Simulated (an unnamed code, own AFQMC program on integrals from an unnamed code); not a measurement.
Breaking Ta2–F3 in TaCH3SF2, singlet

```yaml
atoms:
  - { symbol: C, position_ang: [-0.9198, -0.0875, 0.5969] }
  - { symbol: Ta, position_ang: [0.8409, -0.0405, -0.5918] }
  - { symbol: F, position_ang: [1.9882, -1.3398, 0.1187] }
  - { symbol: F, position_ang: [0.2779, -0.2172, -2.3697] }
  - { symbol: S, position_ang: [1.6239, 1.9354, -0.2384] }
  - { symbol: H, position_ang: [-1.3996, -1.0775, 0.4830] }
  - { symbol: H, position_ang: [-0.6869, 0.0766, 1.6621] }
  - { symbol: H, position_ang: [-1.6326, 0.6933, 0.2835] }
```

Products: TaCH₃SF (doublet, the lower of two spins tried; CH3–Ta(–F)–S) and F (doublet), each relaxed with PBE0/def2-SVP like the molecule; electronic energies without zero-point terms. Determinants: RHF, UHF and UHF in that order.

Basis def2-SVP with its core potentials. Only valence electrons are correlated. AFQMC by an in-house program on the Cholesky factors that the unnamed code writes for its CCSD(T) run. ph-AFQMC/CISD is guided by a CISD state made of CCSD amplitudes; releasing the constraint for a short imaginary time cuts its bias at the price of noise, slowly where states lie close. ± is one standard error of the sampling. No spin–orbit coupling. The metal's outer-core s and p shells are frozen, which shifts wave-function levels against functionals. The errors of all members are added in quadrature.

No full CI on the walks' own integrals is used here. The released AFQMC energy serves as the reference, which it does only where one determinant dominates, the energy is flat over the last release times and near the phaseless one (40 meV or 2 meV an electron, half that with transition metals). On small molecules, where full CI could be run and the noise was under 10 meV, such values lay within 10 meV of it in 19 cases of 20, a flattering rate, since the rule was set on those same cases; what remains of the bias isn't in the error bar. Each member takes its own surest rung, up to full CI.

The best estimate is CCSD(T) at the basis-set limit (CBS: def2-TZVPP and def2-QZVPP, with their diffuse functions for anions and beside diffuse sets, CCSD(T) itself extrapolated) plus the step from CCSD(T) to AFQMC with the constraint released in def2-SVP. Rows without CBS are in def2-SVP, the functionals in def2-TZVP; B2PLYP and the wave-function rows carry a basis error of their own. Core correlation and relativity beyond core potentials are missing, and ± holds the sampling alone.

Cautions: no spin-orbit coupling; outer-core shells of the metal frozen; TaCH₃SF₂ (singlet): the released value is read at 1.20 1/Eh with a noise of 19 meV, more than in the cases checked (meV from the phaseless value at times in 1/Eh: -2 ± 14 at 0.24, 6 ± 14 at 0.48, 10 ± 16 at 0.80, 20 ± 19 at 1.20), released reference can be 30 meV off for metals; TaCH₃SF (doublet): the released value is read at 1.20 1/Eh with a noise of 20 meV, more than in the cases checked (meV from the phaseless value at times in 1/Eh: 4 ± 13 at 0.24, 8 ± 12 at 0.48, 5 ± 23 at 0.80, -24 ± 20 at 1.20), released reference can be 30 meV off for metals.

```json
{"level": "MP2", "bond energy (eV)": "6.899"}
{"level": "PBE0", "bond energy (eV)": "6.547"}
{"level": "r2SCAN", "bond energy (eV)": "6.733"}
```

Task: From these cheaper values, estimate the bond energy at the level of the best estimate.

Result: 6.722 ± 0.028 eV (best estimate, highest rung released AFQMC).

```csv
level,bond energy (eV),error against the best estimate (eV)
HF,4.688,-2.034 ± 0.028
CCSD,6.323,-0.399 ± 0.028
CCSD(T),6.445,-0.277 ± 0.028
ph-AFQMC/CISD,6.463 ± 0.018,-0.259 ± 0.033
released AFQMC,6.412 ± 0.028,-0.310
HF/CBS,4.769,-1.953 ± 0.028
MP2/CBS,7.214,0.492 ± 0.028
CCSD(T)/CBS,6.751,0.029 ± 0.028
PBE,6.905,0.183 ± 0.028
B3LYP,6.599,-0.122 ± 0.028
wB97M-V,6.693,-0.029 ± 0.028
B2PLYP,6.687,-0.035 ± 0.028
```

Correlation beyond CCSD(T) changes it by less than twice the noise. Going to the basis-set limit adds 0.306 eV at CCSD(T). The perturbative (T) step is worth +0.122 eV.

Best estimates are given only where the step beyond CCSD(T) is under 0.3 eV and no member's determinant is very poor (T1 over 0.05, or 0.07 for open shells, ⟨S²⟩ too high by 0.3, two states mixed), so the hardest cases are missing from such tables.

The functionals ran in a triple-zeta set and keep a basis error of their own, a few kJ/mol for each bond in atomization energies and more for double hybrids, so close places among them and the extrapolated levels can swap.

Each member of a difference takes its own highest rung, so a best estimate needn't equal the limit plus the step of one row. Released energies are given only where the last usable release times agree within the noise; a slower fall can still hide under it. The exponents were fitted on light atoms, and def2 sets of heavy atoms don't grow evenly, so the limit is rough here.

Timing (inputs of 7 to 8 atoms), wall time on AMD EPYC 7R13 (Zen 3), for example: PBE/def2-SVP in the unnamed code (2 runs), 3.3 to 4 s each on one thread; B3LYP/def2-SVP in the unnamed code (2 runs), 6 to 6.5 s each on one thread; B2PLYP/def2-SVP in the unnamed code (2 runs), 8 to 8.5 s each on one thread; CCSD(T)/def2-SVP in the unnamed code (2 runs), 4.6 to 12 s each on one NVIDIA H100 GPU, with one thread; wB97M-V/def2-SVP in the unnamed code (2 runs), 25 to 27 s each on one thread. Each time covers all that its run computed. The hosts and some GPUs were shared, so the times are rough. The unnamed code was a development build.
